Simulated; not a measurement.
Input file:

```yaml
crystal:
  periodic: [false, false, false]
  atoms:
    - {symbol: Ge, position_ang: [0.000000, 0.000000, 0.000000]}
    - {symbol: N, position_ang: [0.000000, 0.000000, 2.126000]}
basis:
  gaussian: {orbitals: 6-31G}
total_charge: 1
magnetization: {spin_polarized: true, initial_magnetization: 0}
correlation: {method: ccsd_t, electrons: all}
scf: {lower_state_search: off}
```

```sh
$ dft run in.yaml --threads 1 --pin off --events-out ev --progress --plain --max-ram 2393MiB
```

Output:

```
these checks for a lower state are left out or cut short: stability, starts, cluster_reference, orbital_swaps, neighbouring_geometries, increment
382 factors; integrals over basis functions are off by at most 5.8e-4 eV
mean field evaluation 1: about -57911.8091 eV, gradient 5.2e1 eV
mean field evaluation 2: about -57911.8423 eV, gradient 5.2e1 eV
mean field evaluation 4: about -57927.7472 eV, gradient 1.8e1 eV
mean field evaluation 8: about -57930.2507 eV, gradient 4.1e-1 eV
mean field evaluation 16: about -57930.2657 eV, gradient 2.6e-6 eV
mean field -57930.26566648 eV, -2128.8979966988 hartree, gradient 2.6e-6 eV, S^2 0.000000; 0 other end points of the search recorded, 0 dependent functions left out
reference -57930.26566648 eV, -2128.8979966988 hartree; 19, 19 occupied and 19, 19 virtual orbitals, 382 factors
second order -10.13194054 eV of doubles, -0.00000000 eV of singles
cycle   1  -8.94996112 eV  change     1.2e0 eV  update   3.0e-1
cycle   2  -9.77214005 eV  change   -8.2e-1 eV  update   2.0e-1
cycle   3  -10.15499797 eV  change   -3.8e-1 eV  update   9.0e-2
cycle   4  -10.16628019 eV  change   -1.1e-2 eV  update   3.6e-2
cycle   5  -10.25476360 eV  change   -8.8e-2 eV  update   2.6e-2
cycle   6  -10.29674902 eV  change   -4.2e-2 eV  update   1.8e-2
cycle   7  -10.31073592 eV  change   -1.4e-2 eV  update   1.6e-2
cycle   8  -10.34737463 eV  change   -3.7e-2 eV  update   1.3e-2
cycle   9  -10.37298785 eV  change   -2.6e-2 eV  update   9.8e-3
cycle  10  -10.37415599 eV  change   -1.2e-3 eV  update   4.1e-3
cycle  11  -10.38033223 eV  change   -6.2e-3 eV  update   1.4e-3
cycle  12  -10.37909879 eV  change    1.2e-3 eV  update   6.7e-4
cycle  13  -10.37951190 eV  change   -4.1e-4 eV  update   2.8e-4
cycle  14  -10.37973585 eV  change   -2.2e-4 eV  update   9.5e-5
cycle  15  -10.37968149 eV  change    5.4e-5 eV  update   3.3e-5
cycle  16  -10.37968626 eV  change   -4.8e-6 eV  update   1.3e-5
perturbative correction -1.00388556 eV, -0.0368921137 hartree
Total energy: -57941.64923830 eV, -2129.3163352470 hartree
Checks for a lower state left out: stability, starts, cluster_reference, orbital_swaps, neighbouring_geometries, increment
```

Ran on 1 thread of Arm Neoverse V1, shared host: 2.6 s wall, 0.19 GiB peak host memory.
